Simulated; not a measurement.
According to LDA in a plane-wave PAW code, BeCl2 in the orthorhombic phase (Ibam; Be on 4a, Cl on 8j) relaxes to a = 5.031 Å, b = 9.400 Å, c = 5.127 Å. Be has 4 nearest neighbours from 2.00 Å (tetrahedral); Cl has 2 nearest neighbours from 2.00 Å (bent). Against the elements it lies at -1.41 eV/atom, with no fitted shifts.

It is gapped at this level: 5.96 eV (indirect). HSE06 on the same cell gives 7.69 eV. The electron mass is 0.53, 0.58, 0.66 mₑ (principal values). The hole mass is 1.5, 2.6, 6.9 mₑ (principal values).

The bulk modulus is 12.3 GPa. Born charges are Be +1.60, Cl -0.80 e. Bader charges are Be +1.66, Cl -0.83 e.

Measured, for comparison: ΔH_f (eV/atom) -1.70 [room temperature; 298 K; as given in McBride, Gordon, Reno, NASA TM-4513 (1993)] against -1.41. The calculation is for a static lattice.

The first step of the workflow began from a Materials Project structure, measured or hypothetical; the Crystallography Open Database files this formula in space group No. 72, but the cells were not matched. Its standing as an ambient phase is unchecked. The cell was relaxed with LDA under the symmetry of its start; whether a distortion lowers the energy is not shown. A crystal of weakly bound chains computed without a dispersion correction: the cell and the soft elastic constants depend strongly on that. The references are the lowest solids computed at this level, not always the standard phases (solids in place of the gases).

Potentials: the later of the program's two PAW sets.
